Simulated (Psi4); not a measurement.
# BF2 (SMILES F[B]F) at UM06-L/cc-pVTZ

Aim: the energy change on altering one bond length of BF2 at UM06-L/cc-pVTZ, from 2 runs. 

The calculation is run with Psi4 1.11.

1 further run of the same task is left out (set aside as unsound or not needed).

### Step 1. Starting point

The species is BF2 (3 atoms), meant as a doublet with charge 0. SMILES: `F[B]F`. Geometry: relaxed at PBE0-D4/def2-TZVP.

Bond lengths: F1–B2 1.306 Å, B2–F3 1.306 Å. Angles: F1–B2–F3 121.1°.

### Step 2. Energy and forces at UM06-L/cc-pVTZ

Input file input.inp:

```
memory 1.6 GB

molecule molecule1 {
  0 2
  F      0.513100    -1.044300     0.160000
  B      0.279000     0.240500     0.181300
  F     -0.802900     0.738900    -0.354600
  symmetry c1
}

set globals {
  basis cc-pVTZ
  reference uks
  puream true
  e_convergence 1e-09
  d_convergence 1e-08
  scf_type pk
  dft_radial_points 99
  dft_spherical_points 590
  maxiter 200
}

E, wfn = gradient('m06-l', return_wfn=True)
oeprop(wfn, 'QUADRUPOLE', 'LOWDIN_CHARGES', 'MULLIKEN_CHARGES', title='M06-L')
```

Command:

```bash
$ psi4 -n 1 input.inp input.out
```

input.out (excerpt; [...] marks lines left out):

```text
[...]
  Running in c1 symmetry.
[...]
  Nuclear repulsion =   55.302284297814481
[...]
  Multiplicity = 2
[...]
  Nalpha       = 12
  Nbeta        = 11
[...]
    Number of basis functions: 90
[...]
   @UKS iter   1:  -224.54263046662419   -3.84225e-01   5.56451e-03 DIIS/ADIIS
[...]
   @UKS iter  12:  -224.61482007337594   -1.50635e-12   3.02774e-09 DIIS
[...]
   @S^2 Observed:                7.531840121E-01
[...]
    Orbital Energies [Eh]
    ---------------------
    Alpha Occupied:
       1A    -24.546322     2A    -24.546307     3A     -6.769264
       4A     -1.243286     5A     -1.220100     6A     -0.559464
       7A     -0.517845     8A     -0.468578     9A     -0.466511
      10A     -0.417007    11A     -0.402086    12A     -0.217746
    Alpha Virtual:
      13A     -0.042635    14A      0.111251    15A      0.126267
      16A      0.191370    17A      0.191477    18A      0.323776
      19A      0.344196    20A      0.407735    21A      0.469959
      22A      0.502836    23A      0.504797    24A      0.602151
      25A      0.804100    26A      0.804929    27A      0.815069
[...]
  @UKS Final Energy:  -224.61482007337594
   => Energetics <=
    Nuclear Repulsion Energy =             55.3022842978144809
    One-Electron Energy =                -421.2731634342231928
    Two-Electron Energy =                 166.3580730039439857
    DFT Exchange-Correlation Energy =     -25.0020139409112119
    Empirical Dispersion Energy =           0.0000000000000000
    VV10 Nonlocal Energy =                  0.0000000000000000
    Total Energy =                       -224.6148200733759381
[...]
  -Total Gradient:
     Atom            X                  Y                   Z
    ------   -----------------  -----------------  -----------------
       1        0.001168659036     0.001091838215     0.000000000000
       2       -0.002502193881    -0.001998535897     0.000000000000
       3        0.001305810397     0.000885300847    -0.000000000000
[...]
 Multipole Moments:
 ------------------------------------------------------------------------------------
     Multipole            Electronic (a.u.)      Nuclear  (a.u.)        Total (a.u.)
 ------------------------------------------------------------------------------------
 L = 1.  Multiply by 2.5417464519 to convert [e a0] to [Debye]
 Dipole X            :          0.2410237           -0.1595680            0.0814557
 Dipole Y            :          0.1882838           -0.1247259            0.0635579
 Dipole Z            :          0.0000000            0.0000000            0.0000000
 Magnitude           :                                                    0.1033181
 L = 2.  Multiply by 1.3450342976 to convert [e a0^2] to [Debye ang]
 Quadrupole XX       :        -47.1665730           35.1261732          -12.0403998
 Quadrupole XY       :         38.0567505          -37.5686732            0.4880773
[...]
  Mulliken Charges: (a.u.)
   Center  Symbol    Alpha    Beta     Spin     Total
       1     F     4.60972  4.57682  0.03290 -0.18653
       2     B     2.78054  1.84635  0.93419  0.37311
       3     F     4.60974  4.57684  0.03291 -0.18658
   Total alpha = 12.00000, Total beta = 11.00000, Total charge = -0.00000
  Lowdin Charges: (a.u.)
   Center  Symbol    Alpha    Beta     Spin     Total
       1     F     4.31346  4.25864  0.05482  0.42791
       2     B     3.37305  2.48269  0.89036 -0.85573
       3     F     4.31350  4.25868  0.05482  0.42783
[...]
```

It took 29 s on 1 thread of Intel Xeon Platinum 8488C (Sapphire Rapids), shared host; peak memory 0.83 GiB.

### Step 3. The distorted shape: a single-point energy at UM06-L/cc-pVTZ

Input file input.json:

```json
{
  "schema_name": "qcschema_input",
  "schema_version": 1,
  "molecule": {
    "schema_name": "qcschema_molecule",
    "schema_version": 2,
    "symbols": ["F", "B", "F"],
    "geometry": [1.10234528, -2.70188128, 0.29027894, 0.52723359, 0.45447913, 0.34260735, -1.51726111, 1.39631863, -0.67009688],
    "molecular_charge": 0,
    "molecular_multiplicity": 2,
    "fix_symmetry": "c1",
    "fix_com": true,
    "fix_orientation": true
  },
  "driver": "energy",
  "model": {
    "method": "m06-l",
    "basis": "cc-pVTZ"
  },
  "keywords": {
    "reference": "uks",
    "puream": true,
    "e_convergence": 1e-09,
    "d_convergence": 1e-08,
    "scf_type": "pk",
    "dft_radial_points": 99,
    "dft_spherical_points": 590,
    "maxiter": 200,
    "scf_properties": ["MAYER_INDICES", "WIBERG_LOWDIN_INDICES", "QUADRUPOLE"]
  }
}
```

Command:

```bash
$ psi4 --qcschema input.json -n 1 --memory 1600MB
```

stdout (excerpt; [...] marks lines left out):

```text
[...]
  Running in c1 symmetry.
[...]
  Nuclear repulsion =   48.593030248730507
[...]
  Multiplicity = 2
[...]
  Nalpha       = 12
  Nbeta        = 11
[...]
    Number of basis functions: 90
[...]
   @UKS iter   1:  -224.47335773580232   -5.42395e-01   5.71088e-03 DIIS/ADIIS
[...]
   @UKS iter  13:  -224.55691537540187   -3.60956e-12   6.97140e-09 DIIS
[...]
   @S^2 Observed:                7.557489032E-01
[...]
  @UKS Final Energy:  -224.55691537540187
   => Energetics <=
    Nuclear Repulsion Energy =             48.5930302487305070
    One-Electron Energy =                -408.2037972677644575
    Two-Electron Energy =                 159.9171722453906455
    DFT Exchange-Correlation Energy =     -24.8633206017585451
    Empirical Dispersion Energy =           0.0000000000000000
    VV10 Nonlocal Energy =                  0.0000000000000000
    Total Energy =                       -224.5569153754018714
[...]
 Multipole Moments:
 ------------------------------------------------------------------------------------
     Multipole            Electronic (a.u.)      Nuclear  (a.u.)        Total (a.u.)
 ------------------------------------------------------------------------------------
 L = 1.  Multiply by 2.5417464519 to convert [e a0] to [Debye]
 Dipole X            :          0.9638020           -1.0980745           -0.1342725
 Dipole Y            :         10.2643399           -9.4776682            0.7866717
 Dipole Z            :          1.7233438           -1.7053247            0.0180191
 Magnitude           :                                                    0.7982519
 L = 2.  Multiply by 1.3450342976 to convert [e a0^2] to [Debye ang]
 Quadrupole XX       :        -44.9326433           33.0450938          -11.8875494
 Quadrupole XY       :         45.8068543          -44.6747910            1.1320634
[...]
```

The result, in JSON:

```text
{
 "driver": "energy",
 "model": {
  "method": "m06-l",
  "basis": "cc-pVTZ"
 },
 "success": true,
 "return_result": -224.55691537540187,
 "properties": {
  "calcinfo_nbasis": 90,
  "calcinfo_nmo": 90,
  "calcinfo_nalpha": 12,
  "calcinfo_nbeta": 11,
  "calcinfo_natom": 3,
  "nuclear_repulsion_energy": 48.59303024873051,
  "return_energy": -224.55691537540187,
  "scf_one_electron_energy": -408.20379726776446,
  "scf_two_electron_energy": 159.91717224539065,
  "scf_xc_energy": -24.863320601758545,
  "scf_dipole_moment": [-0.1342725336700965, 0.7866716565552458, 0.018019053020450482],
  "scf_total_energy": -224.55691537540187,
  "scf_iterations": 13
 }
}
```

Run time: 22 s. Hardware: 1 thread of Intel Xeon Platinum 8488C (Sapphire Rapids), shared host; peak memory 0.81 GiB.

### Step 4. Outcome

Level: UM06-L/cc-pVTZ.

| quantity | value |
| --- | --- |
| first shape: total energy | -224.61482 Eh |
| first shape: dipole moment | 0.26 D |
| first shape: HOMO energy (highest over α and β) | -5.93 eV |
| first shape: LUMO energy (lowest over α and β) | -2.94 eV |
| first shape: ⟨S²⟩ | 0.753 |
| first shape: largest force on an atom | 0.165 eV/Å |
| distorted shape: total energy | -224.55692 Eh |
| distorted shape: dipole moment | 2.03 D |
| distorted shape: HOMO energy (highest over α and β) | -7.14 eV |
| distorted shape: LUMO energy (lowest over α and β) | -4.07 eV |
| distorted shape: ⟨S²⟩ | 0.756 |
| energy change with the F1–B2 bond stretched from 1.306 to 1.698 Å | 1.576 eV |

In words: With the F1–B2 bond stretched from 1.306 to 1.698 Å the energy rises by 1.58 eV (152 kJ/mol). The first shape isn't relaxed at this level, so the change isn't measured from a minimum. Mulliken charges (first shape) run from -0.19 on F3 to +0.37 on B2.
